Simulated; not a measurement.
Input file:

```yaml
crystal:
  periodic: [false, false, false]
  atoms:
    - {symbol: Cl, position_ang: [-0.840941, 0.017719, 0.000000]}
    - {symbol: H, position_ang: [0.557059, 0.017719, 0.000000]}
    - {symbol: O, position_ang: [1.705059, 0.017719, 0.000000]}
    - {symbol: H, position_ang: [1.956918, -0.922231, 0.000000]}
basis:
  gaussian: {orbitals: cc-pVDZ}
correlation: {active_space: {window: {electrons: 3, orbitals: 3}}}
accuracy: high
magnetization: {spin_polarized: true, initial_magnetization: 1}
```

```sh
$ dft run in.yaml --threads 1 --pin off --events-out ev --progress --plain --max-ram 2393MiB
```

Problem. One thing in this input was set wrong on purpose, beside settings that are merely unusual. What is the gravest fault, and what does the program do?

Solution. Active space on unrestricted orbitals. How the run ends: refused.
```
Error: invalid value for `correlation.active_space`: it starts from restricted Hartree–Fock orbitals; set hamiltonian.xc: hf without magnetization.spin_polarized
```

Run time: the run behind this (4 atoms in its input) lasted 0.03 s of wall time on one thread of Arm Neoverse V2. The host was shared, so the time is rough. The program was a development build.
